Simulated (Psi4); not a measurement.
# C2H2F (SMILES C=[C]F), step by step

We compute a structure relaxation (doublet C2H2F, UCAM-B3LYP/pcseg-1), then the energy (singlet C2H2F+, CAM-B3LYP/pcseg-1), then a structure relaxation (singlet C2H2F+, CAM-B3LYP/pcseg-1) of C2H2F. 

Program for the calculation: Psi4 1.11.

## 1. Starting point

The species is C2H2F (5 atoms), meant as a doublet with charge 0. As SMILES, `C=[C]F`. The shape is that of a PBE0-D4/def2-TZVP optimisation. The run starts from this shape.

Bond lengths: C1–C2 1.309 Å, C2–F3 1.302 Å, C1–H4 1.087 Å, C1–H5 1.080 Å. Angles: C1–C2–F3 130.3°, C2–C1–H4 120.7°, C2–C1–H5 119.9°, H4–C1–H5 119.4°.

## 2. A geometry optimisation at UCAM-B3LYP/pcseg-1 (density fitting) (run 1)

File job.py:

```python
import psi4

psi4.set_memory(1600000000)
psi4.set_num_threads(1)
psi4.core.set_output_file('psi4.out', False)

molecule = psi4.geometry("""
0 2
C      0.488200    -0.200400     0.008400
C     -0.592700     0.393700     0.447100
F     -1.725600     0.629500    -0.148900
H      0.534700    -0.590400    -1.005400
H      1.345200    -0.306200     0.657500
""")

psi4.set_options({
    'reference': 'uks',
})

e = psi4.optimize('cam-b3lyp/pcseg-1', molecule=molecule)
print(f'total energy {e:.8f} hartree = {e * 27.211386:.5f} eV')
print(molecule.to_string(dtype='xyz', units='Angstrom'))
```

Launch:

```
$ python job.py
```

psi4.out:

```text
gradient() will perform analytic gradient computation.

   => Loading Basis Set <=

    Name: PCSEG-1
    Role: ORBITAL
    Keyword: BASIS

         ---------------------------------------------------------
                                   SCF
                              UKS Reference
                        1 Threads,   1525 MiB Core
         ---------------------------------------------------------

  ==> Geometry <==

    Molecular point group: c1
    Full point group: C1

    Geometry (in Angstrom), charge = 0, multiplicity = 2:

       Center              X                  Y                   Z               Mass
    ------------   -----------------  -----------------  -----------------  -----------------
         C            1.202266650637    -0.497540068670    -0.042395591075    12.000000000000
         C            0.121366650637     0.096559931330     0.396304408925    12.000000000000
         F           -1.011533349363     0.332359931330    -0.199695591075    18.998403162730
         H            1.248766650637    -0.887540068670    -1.056195591075     1.007825032230
         H            2.059266650637    -0.603340068670     0.606704408925     1.007825032230

  Running in c1 symmetry.

  Rotational constants: A =      3.88449  B =      0.34426  C =      0.31623 [cm^-1]
  Rotational constants: A = 116454.21470  B =  10320.62479  C =   9480.43208 [MHz]
  Nuclear repulsion =   60.961139739115154

  Charge       = 0
  Multiplicity = 2
  Electrons    = 23
  Nalpha       = 12
  Nbeta        = 11

  ==> Algorithm <==

  SCF Algorithm Type is DF.
  DIIS enabled.
  MOM disabled.
  Fractional occupation disabled.
  Guess Type is SAD.
  Energy threshold   = 1.00e-08
  Density threshold  = 1.00e-08
  Integral threshold = 1.00e-12

  ==> Primary Basis <==

  Basis Set: PCSEG-1
    Blend: PCSEG-1
    Number of shells: 24
    Number of basis functions: 52
    Number of Cartesian functions: 55
    Spherical Harmonics?: true
    Max angular momentum: 2

  ==> DFT Potential <==

   => LibXC <=

    Version 7.1.2

   => Composite Functional: CAM-B3LYP <=

    CAM-B3LYP Hyb-GGA Exchange-Correlation Functional

    Deriv               =              1
    GGA                 =           TRUE
    Meta                =          FALSE

    Exchange Hybrid     =           TRUE
    MP2 Hybrid          =          FALSE

   => Exchange Functionals <=

    0.3500         Becke 88 [omega = 0.3300]
    0.4600   Short-range recipe for B88 functional - erf [omega = 0.3300]

   => Exact (HF) Exchange <=

    0.4600            HF,LR [omega = 0.3300]
    0.1900               HF

   => Correlation Functionals <=

    0.1900   Vosko, Wilk & Nusair (VWN5)
    0.8100   Lee, Yang & Parr

   => LibXC Density Thresholds  <==

    XC_HYB_GGA_XC_CAM_B3LYP:  1.00E-14

   => Molecular Quadrature <=

    Radial Scheme          =       TREUTLER
    Pruning Scheme         =           NONE
    Nuclear Scheme         =       TREUTLER

    Blocking Scheme        =         OCTREE
    BS radius alpha        =              1
    Pruning alpha          =              1
    Radial Points          =             75
    Spherical Points       =            302
    Total Points           =         108834
    Total Blocks           =            870
    Max Points             =            256
    Max Functions          =             52
    Weights Tolerance      =       1.00E-15

   => Loading Basis Set <=

    Name: (PCSEG-1 AUX)
    Role: JKFIT
    Keyword: DF_BASIS_SCF

  ==> Integral Setup <==

  DFHelper Memory: AOs need 0.017 GiB; user supplied 0.973 GiB.
  SCF_SUBTYPE=INCORE selected. In-core MEM_DF algorithm will be used.
  Using in-core AOs.

  ==> MemDFJK: Density-Fitted J/K Matrices <==

    J tasked:                   Yes
    K tasked:                   Yes
    wK tasked:                  Yes
    Omega:                3.300E-01
    Memory [MiB]:               996
    Algorithm:                 Core
    Schwarz Cutoff:           1E-12
    Mask sparsity (%):       0.2959
    Fitting Condition:        1E-10

   => Auxiliary Basis Set <=

  Basis Set: (PCSEG-1 AUX)
    Blend: DEF2-UNIVERSAL-JKFIT
    Number of shells: 87
    Number of basis functions: 263
    Number of Cartesian functions: 311
    Spherical Harmonics?: true
    Max angular momentum: 4

  Cached 100.0% of DFT collocation blocks in 0.145 [GiB].

  Minimum eigenvalue in the overlap matrix is 5.0176286497E-03.
  Reciprocal condition number of the overlap matrix is 1.1075621563E-03.
    Using symmetric orthogonalization.

  ==> Pre-Iterations <==

  SCF Guess: Superposition of Atomic Densities via on-the-fly atomic UHF (no occupation information).

   -------------------------
    Irrep   Nso     Nmo
   -------------------------
     A         52      52
   -------------------------
    Total      52      52
   -------------------------

  ==> Iterations <==

                           Total Energy        Delta E     RMS |[F,P]|

   @DF-UKS iter SAD:  -176.49688325156254   -1.76497e+02   0.00000e+00
[... 2 lines left out ...]
   @DF-UKS iter   3:  -177.03313460226204   -1.30766e-01   1.70009e-03 ADIIS/DIIS
[... 2 lines left out ...]
   @DF-UKS iter   6:  -177.03723918806065   -6.03514e-05   8.07437e-05 DIIS
[... 2 lines left out ...]
   @DF-UKS iter   9:  -177.03730470137114   -5.37731e-06   4.35776e-06 DIIS
[... 2 lines left out ...]
   @DF-UKS iter  12:  -177.03730492011434   -2.70262e-10   6.36623e-08 DIIS
[... 2 lines left out ...]
  Energy and wave function converged.
[... 10 lines left out ...]
   @S^2 Observed:                7.611421743E-01
[... 37 lines left out ...]
    Final Occupation by Irrep:
[... 11 lines left out ...]
    One-Electron Energy =                -362.7851026828525960
[... 2 lines left out ...]
    Empirical Dispersion Energy =           0.0000000000000000
[... 25 lines left out ...]
 Dipole X            :         -3.7128779            4.0554146            0.3425367
[... 76 lines left out ...]
    Weights Tolerance      =       1.00E-15
[... 54 lines left out ...]
	   Step    Total Energy     Delta E     Max Force     RMS Force      Max Disp      RMS Disp   ~
[... 122 lines left out ...]
                           Total Energy        Delta E     RMS |[F,P]|
[... 3 lines left out ...]
   @DF-UKS iter   2:  -177.03742522609349   -4.06801e-06   8.40695e-05 DIIS
[... 2 lines left out ...]
   @DF-UKS iter   5:  -177.03743130082930   -3.43859e-08   1.27413e-06 DIIS
[... 2 lines left out ...]
   @DF-UKS iter   8:  -177.03743131043112   -1.50689e-09   1.92873e-07 DIIS
[... 2 lines left out ...]
   @DF-UKS iter  11:  -177.03743131113691   -7.95808e-13   2.86037e-09 DIIS
[... 10 lines left out ...]
   @S^2 Expected:                7.500000000E-01
[... 2 lines left out ...]
   @S   Observed:                5.000000000E-01
[... 12 lines left out ...]
    Nuclear Repulsion Energy =             60.7460877938633246
[... 2 lines left out ...]
    DFT Exchange-Correlation Energy =     -16.0800061725912329
[... 2 lines left out ...]
    Total Energy =                       -177.0374313111369133
[... 25 lines left out ...]
 Dipole Z            :          0.1598865           -0.2292660           -0.0693796
[... 92 lines left out ...]
	Measures of convergence in internal coordinates in au.
[... 76 lines left out ...]
    Weights Tolerance      =       1.00E-15
[... 22 lines left out ...]
   @DF-UKS iter   1:  -177.03743927934275   -2.17830e-03   4.99925e-05 DIIS
[... 2 lines left out ...]
   @DF-UKS iter   4:  -177.03744216343895   -2.72172e-08   1.40379e-06 DIIS
[... 2 lines left out ...]
   @DF-UKS iter   7:  -177.03744216898878   -1.52937e-10   8.92966e-08 DIIS
[... 2 lines left out ...]
   @DF-UKS iter  10:  -177.03744216903436   -5.28644e-12   7.27537e-09 DIIS
[... 10 lines left out ...]
   @S^2 Expected:                7.500000000E-01
[... 2 lines left out ...]
   @S   Observed:                5.000000000E-01
[... 12 lines left out ...]
    Nuclear Repulsion Energy =             60.7072856435283086
[... 2 lines left out ...]
    DFT Exchange-Correlation Energy =     -16.0791522612726894
[... 2 lines left out ...]
    Total Energy =                       -177.0374421690343638
[... 25 lines left out ...]
 Dipole Z            :          0.1590427           -0.2258981           -0.0668554
[... 92 lines left out ...]
	Measures of convergence in internal coordinates in au.
[... 76 lines left out ...]
    Weights Tolerance      =       1.00E-15
[... 22 lines left out ...]
   @DF-UKS iter   1:  -177.03744248114720   -1.25449e-04   9.36116e-06 DIIS
[... 2 lines left out ...]
   @DF-UKS iter   4:  -177.03744260216001   -1.29489e-09   3.84518e-07 DIIS
[... 2 lines left out ...]
   @DF-UKS iter   7:  -177.03744260250113   -5.91172e-12   9.75567e-09 DIIS
[... 10 lines left out ...]
   @S^2 Expected:                7.500000000E-01
[... 2 lines left out ...]
   @S   Observed:                5.000000000E-01
[... 35 lines left out ...]
    Final Occupation by Irrep:
              A
    DOCC [    11 ]
    SOCC [     1 ]
    NA   [    12 ]
    NB   [    11 ]

  @DF-UKS Final Energy:  -177.03744260250113

   => Energetics <=

    Nuclear Repulsion Energy =             60.7042001842034580
    One-Electron Energy =                -362.3055004038306492
    Two-Electron Energy =                 140.6430398633076493
    DFT Exchange-Correlation Energy =     -16.0791822461815670
    Empirical Dispersion Energy =           0.0000000000000000
    VV10 Nonlocal Energy =                  0.0000000000000000
    Total Energy =                       -177.0374426025011303

  UHF NO Occupations:
  HONO-2 :   10  A 1.9994877
  HONO-1 :   11  A 1.9951123
  HONO-0 :   12  A 1.0000000
  LUNO+0 :   13  A 0.0048877
  LUNO+1 :   14  A 0.0005123
  LUNO+2 :   15  A 0.0001849
  LUNO+3 :   16  A 0.0000987

Computation Completed

Properties will be evaluated at   0.000000,   0.000000,   0.000000 [a0]

Properties computed using the SCF density matrix

 Multipole Moments:

 ------------------------------------------------------------------------------------
     Multipole            Electronic (a.u.)      Nuclear  (a.u.)        Total (a.u.)
 ------------------------------------------------------------------------------------

 L = 1.  Multiply by 2.5417464519 to convert [e a0] to [Debye]
 Dipole X            :         -3.6952231            4.0624858            0.3672627
 Dipole Y            :          1.5394842           -1.7110711           -0.1715869
 Dipole Z            :          0.1584377           -0.2248482           -0.0664105
 Magnitude           :                                                    0.4107728

 ------------------------------------------------------------------------------------

	total time  =          4 seconds =       0.07 minutes

         ------------------------------------------------------------
                                   SCF GRAD
         ------------------------------------------------------------

  ==> Geometry <==

    Molecular point group: c1
    Full point group: C1

    Geometry (in Angstrom), charge = 0, multiplicity = 2:

       Center              X                  Y                   Z               Mass
    ------------   -----------------  -----------------  -----------------  -----------------
         C            1.204352638416    -0.496653107768    -0.037761411806    12.000000000000
         C            0.123010896776     0.098708806313     0.404074315970    12.000000000000
         F           -1.014149945369     0.330533304079    -0.207571308023    18.998403162730
         H            1.243353356405    -0.885938224461    -1.057686963887     1.007825032230
         H            2.069589863396    -0.606655533409     0.608966758829     1.007825032230

  Nuclear repulsion =   60.704200184203458

   => Molecular Quadrature <=

    Radial Scheme          =       TREUTLER
    Pruning Scheme         =           NONE
    Nuclear Scheme         =       TREUTLER

    Blocking Scheme        =         OCTREE
    BS radius alpha        =              1
    Pruning alpha          =              1
    Radial Points          =             75
    Spherical Points       =            302
    Total Points           =         108838
    Total Blocks           =            865
    Max Points             =            256
    Max Functions          =             52
    Weights Tolerance      =       1.00E-15

  -Total Gradient:
     Atom            X                  Y                   Z
    ------   -----------------  -----------------  -----------------
       1       -0.000035567712     0.000003094531    -0.000040156170
       2        0.000054751597    -0.000011377254     0.000029146051
       3       -0.000004024792     0.000007836587     0.000018733899
       4        0.000044510187    -0.000014651519     0.000011551284
       5        0.000032482377    -0.000009740572     0.000013741860

	total time  =          1 seconds =       0.02 minutes

    			-----------------------------------------

    			 OPTKING 3.0: for geometry optimizations

    			        with contributions from

    			-----------------------------------------

	                            ===> Fragment 1 <==

	 Z (Atomic Numbers)          Masses                          Geom
	       6.000000            12.000000          2.27589665 -0.93853835 -0.07135873
	       6.000000            12.000000          0.23245691  0.18653261  0.76358979
	       9.000000            18.998403         -1.91646565  0.62461742 -0.39225292
	       1.000000             1.007825          2.34959732 -1.67418061 -1.99873869
	       1.000000             1.007825          3.91095803 -1.14641281  1.15078039

	 - Coordinate -           - BOHR/RAD -       - ANG/DEG -
	 R(1,2)           =         2.477614           1.311097
	 R(1,4)           =         2.064315           1.092388
	 R(1,5)           =         2.051892           1.085815
[... 6 lines of this table left out ...]
	 D(3,2,1,5)       =        -3.141552        -179.997696

	        --- Internal Coordinate Step in ANG or DEG, aJ/ANG or AJ/DEG ---
	-------------------------------------------------------------------------------
	           Coordinate      Previous         Force          Change          New
	           ----------      --------        ------          ------        ------
	               R(1,2)       1.31110        0.00001       -0.00000       1.31110
	               R(1,4)       1.09239        0.00003       -0.00000       1.09239
	               R(1,5)       1.08581       -0.00015       -0.00004       1.08578
[... 6 lines of this table left out ...]
	           D(3,2,1,5)    -179.99770       -0.00000       -0.00548    -180.00317
	-------------------------------------------------------------------------------

	                                 ==> Convergence Check <==

	Measures of convergence in internal coordinates in au.

	Criteria marked as inactive (o), active & met (*), and active & unmet ( ).

	----------------------------------------------------------------------------------------------
	   Step    Total Energy     Delta E     Max Force     RMS Force      Max Disp      RMS Disp
	----------------------------------------------------------------------------------------------
	  Convergence Criteria     1.00e-06 *    3.00e-04 *             o    1.20e-03 *             o
	----------------------------------------------------------------------------------------------
	     4    -177.03744260   -4.33e-07 *    5.30e-05 *    2.46e-05 o    4.11e-04 *    1.75e-04 o  ~
	----------------------------------------------------------------------------------------------

Next Geometry in Ang
	Fragment 1 (Ang)

	    C   1.2043877331  -0.4966618551  -0.0376186453
	    C   0.1230179399   0.0987128870   0.4041300461
	    F  -1.0140257626   0.3304236817  -0.2077861246
	    H   1.2430545332  -0.8857820891  -1.0576168465
	    H   2.0697223659  -0.6066973797   0.6089129614

    Final optimized geometry and variables:
    Molecular point group: c1
    Full point group: C1

    Geometry (in Angstrom), charge = 0, multiplicity = 2:

    C            1.204352638416    -0.496653107768    -0.037761411806
    C            0.123010896776     0.098708806313     0.404074315970
    F           -1.014149945369     0.330533304079    -0.207571308023
    H            1.243353356405    -0.885938224461    -1.057686963887
    H            2.069589863396    -0.606655533409     0.608966758829

[set-up sections that repeat, and orbital energies of the middle runs, are left out above]
```

On the terminal:

```text
Some dependencies such as QCElemental have not yet finished migration to pydantic v2. If issues are encountered please downgrade pydantic or upgrade QCElemental as appropriate
	Unable to completely converge to displaced geometry.
	RMS(dx):  2.108e-06 	Max(dx):  4.791e-06 	RMS(dq):  2.709e-06
	Previous geometry is closer to target in internal coordinates, so using that one.

	Best geometry has RMS(Delta(q)) = 2.71e-06

	Previous geometry is closer to target in internal coordinates, so using that one.

	Best geometry has RMS(Delta(q)) = 9.19e-10

Optimizer: Optimization complete!
total energy -177.03744260 hartree = -4817.43419 eV
5
0 2 C2FH2
C                     1.204352638416    -0.496653107768    -0.037761411806
C                     0.123010896776     0.098708806313     0.404074315970
F                    -1.014149945369     0.330533304079    -0.207571308023
H                     1.243353356405    -0.885938224461    -1.057686963887
H                     2.069589863396    -0.606655533409     0.608966758829
```

Run time: 32 s. Hardware: 1 thread of Intel Xeon Platinum 8259CL at 2.50GHz (Skylake/Cascade Lake), shared host; peak memory 0.4 GiB.

Step by step:

| step | energy from the first frame kept (eV) | largest force (eV/Å) |
| --- | --- | --- |
| 0 | 0.0000 | 0.4512 |
| 1 | -0.0034 | 0.1564 |
| 2 | -0.0037 | 0.0188 |
| 3 | -0.0037 | 0.0032 |

After the run. Bond lengths: C1–C2 1.311 Å, C2–F3 1.312 Å, C1–H4 1.092 Å, C1–H5 1.086 Å. Angles: C1–C2–F3 129.6°, C2–C1–H4 120.4°, C2–C1–H5 120.2°, H4–C1–H5 119.4°.

## 3. The singlet cation: the energy at CAM-B3LYP/pcseg-1 (density fitting) (run 2)

File c2h2f.inp:

```
memory 1600 MB

molecule {
  1 1
  C      0.490286    -0.199513     0.013034
  C     -0.591056     0.395849     0.454870
  F     -1.728217     0.627673    -0.156776
  H      0.529287    -0.588798    -1.006891
  H      1.355523    -0.309515     0.659762
  symmetry c1
}

set {
  reference rks
}

result, w = energy('cam-b3lyp/pcseg-1', return_wfn=True)
print_variables()
```

Launch:

```
$ psi4 -i c2h2f.inp -o c2h2f.out -n 1
```

c2h2f.out, cut to the lines that bear on the results:

```text
[...]
  Running in c1 symmetry.
[...]
  Nuclear repulsion =   60.704193796266445
[...]
  Multiplicity = 1
[...]
  Nalpha       = 11
  Nbeta        = 11
[...]
    Number of basis functions: 52
[...]
   @DF-RKS iter   1:  -176.46423252617791    1.29956e-02   1.09637e-02 ADIIS/DIIS
[...]
   @DF-RKS iter  10:  -176.64183848286581   -2.54846e-09   1.72466e-07 DIIS
[...]
    Orbital Energies [Eh]
    ---------------------
    Doubly Occupied:
       1A    -25.145930     2A    -10.755119     3A    -10.594055
       4A     -1.682665     5A     -1.187628     6A     -1.009578
       7A     -0.894502     8A     -0.887928     9A     -0.877266
      10A     -0.792827    11A     -0.657773
[...]
  @DF-RKS Final Energy:  -176.64183848286581
   => Energetics <=
    Nuclear Repulsion Energy =             60.7041937962664448
    One-Electron Energy =                -354.8706435225653308
    Two-Electron Energy =                 133.3391084741937789
    DFT Exchange-Correlation Energy =     -15.8144972307607095
    Empirical Dispersion Energy =           0.0000000000000000
    VV10 Nonlocal Energy =                  0.0000000000000000
    Total Energy =                       -176.6418384828658077
[...]
 Multipole Moments:
 ------------------------------------------------------------------------------------
     Multipole            Electronic (a.u.)      Nuclear  (a.u.)        Total (a.u.)
 ------------------------------------------------------------------------------------
 L = 1.  Multiply by 2.5417464519 to convert [e a0] to [Debye]
 Dipole X            :         -2.8789730            4.0624865            1.1835135
 Dipole Y            :          1.3542162           -1.7110701           -0.3568539
 Dipole Z            :          0.5459828           -0.2248478            0.3211350
 Magnitude           :                                                    1.2771752
[...]
```

Wall time 6 s (1 thread of Intel Xeon Platinum 8259CL at 2.50GHz (Skylake/Cascade Lake), shared host); peak memory 0.36 GiB.

(Continued in part 2 of 2.)
